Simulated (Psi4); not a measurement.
# B2PLYP/cc-pVDZ (density fitting, density fitting for correlation, sweep point 3) run of [HO2]− (hydroperoxide(1-))

Aim: the vertical ionisation energy of [HO2]− (hydroperoxide(1-)) at B2PLYP/cc-pVDZ (density fitting, density fitting for correlation, sweep point 3), from 2 runs. 

The calculation is run with Psi4 1.11.

4 further runs of the same task are left out: 4 set aside as unsound or not needed.

**1. The system as given**

[HO2]− has 3 atoms, charge -1, and is taken as a singlet. As SMILES, `[O-]O`. The coordinates come from a PBE0-D4/def2-TZVPD relaxation.

Bond lengths: O1–O2 1.479 Å, O2–H3 0.961 Å. Angles: O1–O2–H3 100.1°.

**2. The energy at B2PLYP/cc-pVDZ (density fitting, density fitting for correlation, sweep point 3)**

Input file input.in:

```
memory 1600 mb

molecule {
  -1 1
  O     -0.67606842     1.93808422    -0.15274656
  O     -0.45780505    -0.84259108    -0.34156800
  H      1.13389237    -1.09551203     0.49429566
  units au
  symmetry c1
}

set {
  basis cc-pVDZ
  puream true
  scf_type df
  num_frozen_docc 2
  dft_radial_points 35
  dft_spherical_points 110
}

e, wfn = energy("b2plyp", return_wfn=True)
print_variables()
```

Started as:

```sh
$ psi4 input.in input.out -n 1
```

input.out:

```text
[...]
  Running in c1 symmetry.
[...]
  Nuclear repulsion =   29.527067201919131
[...]
  Multiplicity = 1
[...]
  Nalpha       = 9
  Nbeta        = 9
[...]
    Number of basis functions: 33
[...]
   @DF-RKS iter   1:  -150.51762317537421   -6.60896e-01   1.67513e-02 ADIIS/DIIS
[...]
   @DF-RKS iter   8:  -150.64587514049845   -2.82625e-08   8.92348e-07 DIIS
[...]
    Orbital Energies [Eh]
    ---------------------
    Doubly Occupied:
       1A    -19.439004     2A    -19.341281     3A     -0.858472
       4A     -0.582885     5A     -0.234043     6A     -0.117783
       7A     -0.117757     8A      0.038131     9A      0.062440
[...]
  @DF-RKS Final Energy:  -150.64587514049845
   => Energetics <=
    Nuclear Repulsion Energy =             29.5270672019191309
    One-Electron Energy =                -273.0289422731696618
    Two-Electron Energy =                 101.3864830081772936
    DFT Exchange-Correlation Energy =      -8.5304830774252132
    Empirical Dispersion Energy =           0.0000000000000000
    VV10 Nonlocal Energy =                  0.0000000000000000
    Total Energy =                       -150.6458751404984469
[...]
 Multipole Moments:
 ------------------------------------------------------------------------------------
     Multipole            Electronic (a.u.)      Nuclear  (a.u.)        Total (a.u.)
 ------------------------------------------------------------------------------------
 L = 1.  Multiply by 2.5417464519 to convert [e a0] to [Debye]
 Dipole X            :         -0.3085567            0.8887421            0.5801853
 Dipole Y            :          0.1207855           -0.7937641           -0.6729786
 Dipole Z            :          0.0000000           -0.0000000            0.0000000
 Magnitude           :                                                    0.8885467
[...]
```

Wall time 2.8 s (1 thread of Intel Xeon at 2.70GHz, shared host); peak memory 0.21 GiB.

**3. Doublet neutral HO2, same level**

Input file job.inp:

```
memory 1.6 GB

molecule {
  0 2
  O     -0.67606842     1.93808422    -0.15274656
  O     -0.45780505    -0.84259108    -0.34156800
  H      1.13389237    -1.09551203     0.49429566
  units bohr
  symmetry c1
}

set basis cc-pVDZ
set reference uks
set puream true
set scf_type df
set num_frozen_docc 2
set dft_radial_points 35
set dft_spherical_points 110
set maxiter 100

e_tot, wfn = energy('b2plyp', return_wfn=True)
print_variables()
```

Started as:

```sh
$ psi4 -i job.inp -o job.out -n 1
```

job.out:

```text
[...]
  Running in c1 symmetry.
[...]
  Nuclear repulsion =   29.527067201919131
[...]
  Multiplicity = 2
[...]
  Nalpha       = 9
  Nbeta        = 8
[...]
    Number of basis functions: 33
[...]
   @DF-UKS iter   1:  -150.61986892582084   -7.63142e-01   7.23566e-03 ADIIS/DIIS
[...]
   @DF-UKS iter  13:  -150.65646320117185   -3.97648e-09   4.85715e-07 DIIS
[...]
   @S^2 Observed:                7.587426872E-01
[...]
    Orbital Energies [Eh]
    ---------------------
    Alpha Occupied:
       1A    -19.861541     2A    -19.836955     3A     -1.278482
       4A     -1.039306     5A     -0.614235     6A     -0.566589
       7A     -0.523481     8A     -0.415361     9A     -0.413607
    Alpha Virtual:
      10A      0.063204    11A      0.119099    12A      0.654323
      13A      0.920080    14A      0.937547    15A      0.972405
      16A      1.029934    17A      1.048154    18A      1.137090
      19A      1.375172    20A      1.381091    21A      1.549538
      22A      1.785765    23A      2.200050    24A      2.386744
      25A      2.444741    26A      2.611894    27A      2.647872
[...]
  @DF-UKS Final Energy:  -150.65646320117185
   => Energetics <=
    Nuclear Repulsion Energy =             29.5270672019191309
    One-Electron Energy =                -266.0148954822981864
    Two-Electron Energy =                  94.1567620431488308
    DFT Exchange-Correlation Energy =      -8.3253969639416034
    Empirical Dispersion Energy =           0.0000000000000000
    VV10 Nonlocal Energy =                  0.0000000000000000
    Total Energy =                       -150.6564632011718459
[...]
 Multipole Moments:
 ------------------------------------------------------------------------------------
     Multipole            Electronic (a.u.)      Nuclear  (a.u.)        Total (a.u.)
 ------------------------------------------------------------------------------------
 L = 1.  Multiply by 2.5417464519 to convert [e a0] to [Debye]
 Dipole X            :         -0.1797231            0.8887421            0.7090190
 Dipole Y            :          0.5206784           -0.7937641           -0.2730857
 Dipole Z            :          0.0000000           -0.0000000            0.0000000
 Magnitude           :                                                    0.7597918
[...]
```

Run time: 3 s. Hardware: 1 thread of Intel Xeon at 2.70GHz, shared host; peak memory 0.21 GiB.

**4. What came out**

At B2PLYP/cc-pVDZ (density fitting, density fitting for correlation, sweep point 3), 2 core orbitals frozen:

| quantity | value |
| --- | --- |
| singlet [HO2]−: total energy | -150.76769 Eh |
| singlet [HO2]−: HOMO energy (SCF part's orbitals) | 1.70 eV |
| singlet [HO2]−: LUMO energy (SCF part's orbitals) | 9.81 eV |
| singlet [HO2]−: HOMO–LUMO gap (to an unbound level, set by the basis) | 8.11 eV |
| doublet neutral HO2: total energy | -150.77550 Eh |
| doublet neutral HO2: HOMO energy (SCF part's orbitals) (highest over α and β) | -10.54 eV |
| doublet neutral HO2: LUMO energy (SCF part's orbitals) (lowest over α and β) | -1.04 eV |
| doublet neutral HO2: ⟨S²⟩ | 0.759 |
| vertical detachment energy (to the doublet neutral) | -0.213 eV |

**Reading.** The species is unbound against losing an electron at this level, by 0.21 eV (−4.9 kcal/mol); missing correlation or diffuse functions can give that sign where the real anion is bound. The HOMO (singlet [HO2]−) lies at positive energy, 1.70 eV; only total energies tell whether the electron is bound.
